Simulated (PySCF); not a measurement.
Computed with core-valence-separated Tamm–Dancoff BHandHLYP/aug-pcX-1 (pcseg-1 on H) in PySCF, non-relativistic, gas phase, PBE0-D3(BJ)/def2-SVP geometry. The energies are unshifted.

Main lines of an unknown, eV (oscillator strength): C K: 281.9 (0.106), 283.4 (0.141), 286.0 (0.020), 286.3 (0.015), 286.9 (0.038); O K: 528.1 (0.096). Listed: the first five lines at most of each edge with a tenth or more of its strongest line's intensity; roots within 0.03 eV on the same or equivalent atoms are summed. Only the lowest roots were sought, and the top ones are left out.

Problem. Which candidate gives them?
A. `C#C/C=C/C(=O)O`
B. `c1cccoc1=O`
C. `O=C1C=CC(=O)C1`
D. `O=c1ccocc1`

Solution. C. 

- `O=C1C=CC(=O)C1`: C K: 281.9 (0.106), 283.4 (0.141), 286.0 (0.020), 286.3 (0.015), 286.9 (0.038); O K: 528.1 (0.096). First C line listed at 281.9 eV, hole on the alkene CH carbon; first O line listed at 528.1 eV, hole on the ketone oxygen.
- `O=c1ccocc1`: C K: 282.9 (0.097), 283.9 (0.069), 284.1 (0.145), 286.2 (0.033), 287.9 (0.053); O K: 528.4 (0.043), 533.0 (0.028). First C line listed at 282.9 eV, hole on the unsaturated ring CH carbon (1s→π*); first O line listed at 528.4 eV, hole on the carbonyl oxygen (1s→π*).
- `C#C/C=C/C(=O)O`: C K: 282.2 (0.046), 282.3 (0.054), 282.6 (0.055), 283.1 (0.024), 283.7 (0.074); O K: 529.0 (0.037), 532.3 (0.015), 533.4 (0.025), 533.7 (0.008), 534.1 (0.005). First C line listed at 282.2 eV, hole on the alkene CH carbon (1s→π*); first O line listed at 529.0 eV, hole on the acid carbonyl oxygen (1s→π*).
- `O=c1cccco1`: C K: 282.5 (0.059), 282.5 (0.046), 283.3 (0.038), 283.8 (0.068), 284.8 (0.024); O K: 529.2 (0.040), 532.0 (0.026), 534.7 (0.008). First C line listed at 282.5 eV, hole on the unsaturated ring CH carbon (1s→π*); first O line listed at 529.2 eV, hole on the carbonyl oxygen (1s→π*).

One conformer each; other structures than these candidates weren't tested.

Cost: 4 timed runs behind this (inputs of 11 atoms) needed 18 to 59 s of wall time each, on one thread of Arm Neoverse V1 or Intel Xeon at 2.5 GHz (where recorded). Some hosts were shared with other jobs.
